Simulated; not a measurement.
**One elementary step**

Start structure (C₃H₆O, closed shell), relaxed at PBE0-D4/def2-TZVP:

```
10
angstrom
H 0.6158 1.8839 -0.9509
C 0.6919 1.0598 -0.2443
C -0.4263 0.0768 -0.4726
C -0.4886 -1.0962 0.4703
O -1.2274 0.2206 -1.3620
H 0.6600 1.4423 0.7798
H 1.6577 0.5602 -0.3642
H 0.4572 -1.6453 0.4576
H -0.6346 -0.7437 1.4957
H -1.3057 -1.7584 0.1905
```

The step: C₃H₆O (CC(C)=O) → C₃H₆O (C=C(C)O); bonds formed: H1–O5; bonds broken: H1–C2. Computed with an electronic-structure code (basis: def2-TZVPP and def2-QZVPP); correlated methods freeze the cores. Extrapolation: Hartree–Fock as exp(−7.88 √X), correlation as X^−2.97. Energies below are by CCSD(T) at an estimated basis limit (MP2 extrapolated from triple and quadruple zeta, plus CCSD(T) − MP2 in triple zeta).

Task: What are the electronic barrier and the energy of the step, from the start structure to the end structure? (To be estimated.)

Result: Computed: Barrier 2.965 eV; step energy 0.462 eV (uphill); reverse barrier, their difference, 2.504 eV. Barrier and step energy count from the start structure, the reverse barrier from the end structure.

The saddle point: One imaginary mode of 2104i cm⁻¹.
| pair | start (Å) | saddle (Å) | end (Å) |
| --- | --- | --- | --- |
| H1–O5 | 2.52 | 1.27 | 0.96 |
| H1–C2 | 1.09 | 1.48 | 2.42 |

Zero-point energy (harmonic, PBE0-D4): ZPE is 2.274 eV at the start and 2.131 eV at the saddle, so the barrier goes from 2.965 to 2.822 eV.

The T1 diagnostic stays at or below 0.018.

For scale, one of the runs: CCSD(T)/def2-TZVPP, 208 basis functions (an equivalent command: `dft run in.yaml --threads 4`). Time: 37 s of wall clock on 4 CPU threads; the host was shared. Peak host memory: 3 GiB.
